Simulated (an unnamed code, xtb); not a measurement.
Molecule: BF (charge 0, singlet). 
Geometry from a B3LYP-D3(BJ)/def2-TZVP (unnamed code) optimisation:
```
B
F 1 1.2649
```
Charge 0, spin multiplicity 1.

Harmonic wavenumbers from GFN2-xTB (xtb, at its own minimum), cm⁻¹: 1569.

### Question
Give the harmonic wavenumbers at B3LYP-D3(BJ)/def2-TZVP (unnamed code, finite differences of forces, unscaled).

### Answer
1412 cm⁻¹. Zero-point energy 2.0 kcal/mol.

### Question
From these and the geometry, give the ideal-gas thermochemistry at 298.15 K and 1 atm (rigid rotor, harmonic oscillator).

### Answer
Point group C∞v, rotational symmetry number 1. Rotational constants 45.84, 45.84 GHz. S(trans) 36.11, S(rot) 11.74, S(vib) 0.02, S(elec, spin only) 0.00, S 47.9 cal/(mol K). H(298) - H(0) 2.08 kcal/mol; G - E(el) -10.2 kcal/mol.
